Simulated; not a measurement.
Input file for the program: R-r2SCAN/def2-TZVPPD on C2H6O (SMILES COC). Files ending in .json are basis or fitting sets from the Basis Set Exchange.

Input:
```yaml
crystal:
  periodic: [false, false, false]
  atoms:
    - {symbol: C, position_ang: [0.09015317, -1.38558648, 3.32825538]}
    - {symbol: O, position_ang: [-0.10383292, -0.13459792, 2.69526351]}
    - {symbol: C, position_ang: [-0.05130747, 0.95794617, 3.59351146]}
    - {symbol: H, position_ang: [-0.68657710, -1.57061725, 4.07897950]}
    - {symbol: H, position_ang: [1.07163745, -1.43337276, 3.81377797]}
    - {symbol: H, position_ang: [0.03358843, -2.15299340, 2.55817372]}
    - {symbol: H, position_ang: [-0.83392717, 0.87721778, 4.35648410]}
    - {symbol: H, position_ang: [-0.20964989, 1.86522187, 3.01307083]}
    - {symbol: H, position_ang: [0.92422384, 1.01301323, 4.09013645]}
basis:
  gaussian:
    orbitals: def2-TZVPPD.json
hamiltonian:
  xc: {name: r2SCAN}
scf: {lower_state_search: off}
```

Program output:

```
WARN dft: RAYON_NUM_THREADS=1 ignored (pool sized by the plan → 1); use --threads N
Functional definition: r2SCAN
these checks for a lower state are left out or cut short: stability, starts, cluster_reference, orbital_swaps, neighbouring_geometries, increment
integrals: 0.09 GiB planned
886 factors; their error is unknown
mean field: 0.92 GiB planned
mean field evaluation 1: about -4210.5431 eV, gradient 5.6e1 eV
mean field evaluation 2: about -4203.8815 eV, gradient 7.9e1 eV
mean field evaluation 4: about -4217.6692 eV, gradient 4.1e0 eV
mean field evaluation 8: about -4217.7049 eV, gradient 4.6e-2 eV
mean field evaluation 16: about -4217.6680 eV, gradient 2.7e-5 eV
mean field -4217.66800219 eV, -154.9964402426 hartree, gradient 4.8e-6 eV, S^2 0.000000; 0 other end points of the search recorded, 0 dependent functions left out
reference -4217.66801472 eV, -154.9964407028 hartree; 13, 13 occupied and 203, 203 virtual orbitals, 886 factors
Total energy: -4217.66801472 eV, -154.9964407028 hartree
Checks for a lower state left out: stability, starts, cluster_reference, orbital_swaps, neighbouring_geometries, increment
```

The calculation finished and met its thresholds.

Cost: roughly 2.1 core-seconds.
